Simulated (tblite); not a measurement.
Species: C₂HCl₂F₂ (doublet state).
SMILES with atom numbers: `[F:1][C:2]([F:3])[CH:4]([Cl:5])[Cl:6]` (hydrogens: H7 on C4)

Computed with GFN2-xTB (tblite), gas phase: L-BFGS steps from a force-field or distance-geometry start until the largest atomic force falls under 0.01 eV/Å.

Step 10: E = -633.1657 eV
```
atom  x, y, z in Å  |  force x, y, z in eV/Å
F1     -1.5866    1.0441   -0.3871    0.028   0.132  -0.052
C2     -0.7588    0.0079   -0.4953    0.007   0.015   0.100
F3     -1.4518   -1.1165   -0.4288    0.052  -0.169  -0.029
C4      0.5731    0.1268    0.0686    0.145  -0.090  -0.046
Cl5     0.5192   -0.1120    1.9296    0.034   0.080  -0.168
Cl6     1.7101   -1.0577   -0.5927   -0.138  -0.082   0.007
H7      0.9981    1.1122   -0.1215   -0.130   0.113   0.189
```

Step 11: E = -633.1707 eV
```
atom  x, y, z in Å  |  force x, y, z in eV/Å
F1     -1.5866    1.0449   -0.3939    0.044   0.106  -0.044
C2     -0.7563    0.0094   -0.4937   -0.137  -0.027   0.063
F3     -1.4467   -1.1180   -0.4334    0.040  -0.139  -0.034
C4      0.5715    0.1247    0.0703    0.152  -0.038  -0.003
Cl5     0.5315   -0.1076    1.9268    0.002   0.049  -0.060
Cl6     1.6991   -1.0595   -0.5920   -0.045  -0.146  -0.048
H7      0.9907    1.1109   -0.1112   -0.056   0.196   0.126
```

Step 12: E = -633.1750 eV
```
atom  x, y, z in Å  |  force x, y, z in eV/Å
F1     -1.5866    1.0477   -0.4025    0.067   0.036  -0.026
C2     -0.7561    0.0100   -0.4888   -0.177  -0.053   0.023
F3     -1.4419   -1.1221   -0.4397    0.035  -0.065  -0.025
C4      0.5725    0.1227    0.0717    0.068   0.046   0.017
Cl5     0.5439   -0.1028    1.9242   -0.017   0.017   0.042
Cl6     1.6881   -1.0643   -0.5924    0.028  -0.176  -0.090
H7      0.9835    1.1136   -0.0996   -0.003   0.194   0.060
```

**Question.** Estimate the geometry and energy of step 13. (The exact step hangs on the optimiser's Hessian estimate; all steps are aligned on step 12, rigid shifts and turns removed.)

**Answer.** E = -633.1780 eV, largest force 0.170 eV/Å
```
atom  x, y, z in Å  |  force x, y, z in eV/Å
F1     -1.5869    1.0505   -0.4114    0.073  -0.030  -0.008
C2     -0.7582    0.0097   -0.4825   -0.108  -0.050   0.003
F3     -1.4387   -1.1268   -0.4467    0.031   0.007  -0.009
C4      0.5738    0.1227    0.0734   -0.026   0.089   0.007
Cl5     0.5549   -0.0991    1.9246   -0.024  -0.003   0.084
Cl6     1.6798   -1.0712   -0.5945    0.040  -0.138  -0.090
H7      0.9787    1.1191   -0.0900    0.014   0.125   0.012
```

The energy changes by -0.0029 eV. The first-order estimate −F·Δx gives -0.0043 eV and the mean of the old and new forces, exact on a quadratic surface, -0.0030 eV. The step makes an angle of 62° with the force vector and moves no atom by more than 0.012 Å.

The cost below is that of the whole relaxation. On one thread, Arm Neoverse V2 (aarch64), shared host, this took 0.1 s wall.
